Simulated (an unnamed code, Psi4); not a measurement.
Species: C2H8BN2 (charge 0, doublet). SMILES: [CH2]CB(N)N
Geometry: optimised at B3LYP-D3(BJ)/def2-TZVP (unnamed code).

Wanted: enthalpy of formation at 298 K, in kcal/mol. Set-up: spin-orbit terms left out; non-relativistic; dispersion terms only where a functional's name holds one; six Cartesian d functions in 6-31G* and its kin unless marked 5d; open shells spin-unrestricted; valence correlation only. CBS(X,Y): correlation extrapolated as X^-3; Hartree-Fock from the larger set. Ab initio and DFT rows: single points at B3LYP-D3(BJ) geometries (unnamed code), with unscaled harmonic terms from B3LYP/6-31G* (unnamed code) at its own minima, enthalpies of formation by atomisation with measured atoms.

| species | coefficient | E at wB97X-D/6-31G* (Psi4), Eh | E at wB97X-V/def2-TZVPD (unnamed code), Eh | H(298 K) - E, kcal/mol |
|---|---|---|---|---|
| [CH2]CB(N)N | +1 | -215.33616 | -215.43471 | 73.43 |
| B atom | -1 | -24.64204 | -24.65384 | - |
| C atom | -2 | -37.83024 | -37.84665 | - |
| H atom | -8 | -0.50061 | -0.50049 | - |
| N atom | -2 | -54.56801 | -54.58636 | - |

The atoms take no thermal term, since their enthalpies of formation at 0 K are used: the result is the sum of coefficient times E, plus the molecule's thermal term, plus number times (enthalpy of formation minus H(298) - H(0)) over the atoms. Measured values of the atoms (G2/97 table in ASE), kcal/mol:

| atom | number | enthalpy of formation of the gas at 0 K | H(298) - H(0) of the element's standard state |
|---|---|---|---|
| B | 1 | 136.20 | 0.29 |
| C | 2 | 169.98 | 0.25 |
| H | 8 | 51.63 | 1.01 |
| N | 2 | 112.53 | 1.04 |

Coupled cluster (unnamed code) is a level with limits of its own, used here on species with T1 under 0.025 (0.045 for open shells) and stable references: CCSD(T)/CBS(cc-pVTZ,cc-pVQZ). Value to compare with, CCSD(T)/CBS(cc-pVTZ,cc-pVQZ) (unnamed code): -15.4 kcal/mol. 1 Eh = 627.5095 kcal/mol.

Q: Work the quantity out at each level, and compare with CCSD(T)/CBS(cc-pVTZ,cc-pVQZ) (unnamed code).

A: 
- wB97X-D/6-31G*: the sum of coefficient times E is -1.89274 Eh, or -1187.71 kcal/mol; the thermal terms add 73.43; the atoms' measured terms add 1103.31. Result: -11.0 kcal/mol. Its difference against CCSD(T)/CBS(cc-pVTZ,cc-pVQZ) (unnamed code) is 4.4 kcal/mol.
- wB97X-V/def2-TZVPD: the sum of coefficient times E is -1.91093 Eh, or -1199.13 kcal/mol; the thermal terms add 73.43; the atoms' measured terms add 1103.31. Result: -22.4 kcal/mol. Its difference against CCSD(T)/CBS(cc-pVTZ,cc-pVQZ) (unnamed code) is -7.0 kcal/mol.
